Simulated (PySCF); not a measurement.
**31P chemical shifts**

Theoretical values (PySCF 2.14.0 with density-fitted response routines): coordinates at the GFN2-xTB level, shieldings: GIAO PBE0/pcSseg-1. No solvent model, one computed conformer, rapidly exchanging positions averaged, no relativistic terms.

Shieldings were converted by a linear fit to measured shifts: 31P: δ = 270.09 − 0.828σ (rms 18.1 ppm, 64 shifts vs H3PO4, solution or neat liquid). Occasional misses reach two or three times the rms, and more in compound classes unlike the fitted ones.

(1) Give the 31P shifts of `CP(C)P1CCSCC1`, `C=CC[P@@](P)(=S)C(C)C`.

(2) Order these by 31P shift, lowest first.
A. CC[P@](=O)(O)CC(F)(F)F
B. CP(N)c1ccoc1
C. CN=[PH3]
D. Cc1ocpc1N(C)C
E. COC1=C(C)P1

Results:

(1) 
| compound | environment | δ (ppm) |
| --- | --- | --- |
| [CH3:1][P:2]([CH3:3])[P:4]1[CH2:5][CH2:6][S:7][CH2:8][CH2:9]1 | P4: phosphorus bonded to 2 C, P, in a 6-membered ring | -38.9 |
| [CH3:1][P:2]([CH3:3])[P:4]1[CH2:5][CH2:6][S:7][CH2:8][CH2:9]1 | P2: phosphorus bonded to 2 C, P | -48.9 |
| [CH2:1]=[CH:2][CH2:3][P@@:4]([PH2:5])(=[S:6])[CH:7]([CH3:8])[CH3:9] | P4: phosphorus bonded to 2 C, P, S | 41.5 |
| [CH2:1]=[CH:2][CH2:3][P@@:4]([PH2:5])(=[S:6])[CH:7]([CH3:8])[CH3:9] | P5: phosphorus bonded to P, 2 H | -117.3 |

(2) E (-175.2 ppm, phosphorus bonded to 2 C, H, in a 3-membered ring), C (-92.3 ppm, phosphorus bonded to N, 3 H), B (10.4 ppm, phosphorus bonded to 2 C, N), A (36.9 ppm, phosphorus bonded to 2 C, 2 O), D (101.1 ppm, phosphorus bonded to 2 C, in a 5-membered ring).

Time and hardware: 7 timed runs behind this (PBE0/pcSseg-1 NMR shielding; inputs of 9 to 23 atoms) needed 8.4 s to 2.5 min of wall time each (median 88 s), on one thread of Arm Neoverse V2 or Intel Xeon Platinum 8375C (where recorded). Some hosts were shared with other jobs, which can slow a run.
